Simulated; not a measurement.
in.yaml

```yaml
crystal:
  periodic: [false, false, false]
  atoms:
    - {symbol: H, position_ang: [-2.236436, 0.000000, 0.000000]}
    - {symbol: H, position_ang: [-1.130436, 0.000000, 0.000000]}
    - {symbol: B, position_ang: [0.184564, 0.000000, 0.000000]}
    - {symbol: H, position_ang: [0.693637, 0.000000, 1.077008]}
    - {symbol: H, position_ang: [0.693637, 0.000000, -1.077008]}
basis:
  gaussian: {orbitals: cc-pVDZ}
magnetization: {spin_polarized: false, initial_magnetization: 1}
correlation: {method: sc_nevpt2, electrons: all, active_space: {window: {electrons: 3, orbitals: 4}, states: [{multiplicity: 2, weights: [1, 0.5, 1]}], root: 2}}
```

```sh
$ dft run in.yaml --threads 1 --pin off --events-out ev --progress --plain --max-ram 2393MiB
```

Log:

```
599 factors; integrals over basis functions are off by at most 2.3e-7 eV
mean field evaluation 1: about -729.8792 eV, gradient 9.9e0 eV
mean field evaluation 2: about -729.8790 eV, gradient 9.9e0 eV
mean field evaluation 4: about -730.7238 eV, gradient 1.2e0 eV
mean field evaluation 8: about -730.7683 eV, gradient 6.4e-4 eV
mean field -730.76834229 eV, -26.8552412464 hartree, gradient 1.6e-6 eV, S^2 0.750000; 0 other end points of the search recorded, 0 dependent functions left out
reference -730.76834229 eV, -26.8552412464 hartree; 5, 4 occupied and 29, 30 virtual orbitals, 599 factors
state -731.12105027 eV, -26.8682030259 hartree
state -729.26702911 eV, -26.8000690047 hartree
state -724.30095896 eV, -26.6175692928 hartree
state -731.12105027 eV, -26.8682030259 hartree; corrected -733.74518281 eV, -26.9646381181 hartree
state -729.26702911 eV, -26.8000690047 hartree; corrected -731.95583760 eV, -26.8988808944 hartree
state -724.30095896 eV, -26.6175692928 hartree; corrected -727.00333774 eV, -26.7168798812 hartree
state -730.86156437 eV, -26.8586670950 hartree
state -727.50791904 eV, -26.7354229022 hartree
state -724.03065311 eV, -26.6076357363 hartree
state -730.86156437 eV, -26.8586670950 hartree; corrected -733.70630932 eV, -26.9632095434 hartree
state -727.50791904 eV, -26.7354229022 hartree; corrected -731.48790361 eV, -26.8816846372 hartree
state -724.03065311 eV, -26.6076357363 hartree; corrected -727.24973599 eV, -26.7259348501 hartree
state -731.12105027 eV, -26.8682030259 hartree; corrected -733.74518281 eV, -26.9646381181 hartree
state -729.26702911 eV, -26.8000690047 hartree; corrected -731.95583760 eV, -26.8988808944 hartree
state -724.30095896 eV, -26.6175692928 hartree; corrected -727.00333774 eV, -26.7168798812 hartree
1 active orbitals were swapped for others, from the solution at -727.45846373 eV, -26.7336054529 hartree to that at -728.02220883 eV, -26.7543227033 hartree; typed "places" are swapped only where nearly empty or full, and so, without "given_window_search", are "orbital_numbers", "shells" and a window whose orbitals a file names under [Active]
Total energy: -727.00333774 eV, -26.7168798812 hartree
```

Ran on 1 thread of Arm Neoverse V2, shared host: 0.6 s wall, 0.07 GiB peak host memory.
